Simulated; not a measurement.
Relaxation of C3H6S (10 atoms, charge 0, multiplicity 1), to a largest force component of 0.015 eV/Å in at most 40 steps.

Theory: RKS PBE-D4/6-31G*.

```xyz
10
Properties=species:S:1:pos:R:3:forces:R:3
C -0.457 0.784 -0.862 -2.21 2.03 -0.73
C -0.406 -0.434 -0.054 0.49 -0.42 0.28
C 0.726 -0.550 0.887 1.16 0.01 1.18
S -1.465 -1.645 -0.200 -1.16 -1.03 -0.21
H -1.374 0.821 -1.553 1.10 -0.27 0.76
H -0.576 1.705 -0.202 0.37 -0.69 -0.40
H 0.425 0.937 -1.478 0.63 0.06 -0.19
H 0.758 0.291 1.611 -0.13 0.10 -0.12
H 0.756 -1.479 1.494 -0.28 0.18 -0.38
H 1.696 -0.480 0.360 0.03 0.03 -0.18
```

Where does it end, and by what steps?

It converged. After 4 steps the energy has fallen by 0.171 eV; H7 moved furthest, 0.12 Å.

| step | energy less start (eV) | largest force component (eV/Å) | accepted |
| --- | --- | --- | --- |
| 0 | 0.0000 | 2.214 | yes |
| 1 | -0.1428 | 0.783 | yes |
| 2 | -0.1600 | 0.365 | yes |
| 3 | -0.1530 | 0.364 | no |
| 4 | -0.1715 | 0.009 | yes |

```xyz
10
Properties=species:S:1:pos:R:3
C -0.490 0.811 -0.858
C -0.411 -0.461 -0.053
C 0.762 -0.546 0.890
S -1.525 -1.666 -0.191
H -1.309 0.784 -1.590
H -0.643 1.673 -0.180
H 0.468 0.998 -1.379
H 0.797 0.348 1.543
H 0.727 -1.453 1.508
H 1.707 -0.539 0.313
```

Whether the end is a true minimum wasn't checked by a vibrational analysis.

Run time: 15 s on 1 thread of Arm Neoverse V1 (shared host), peak memory 0.11 GiB.
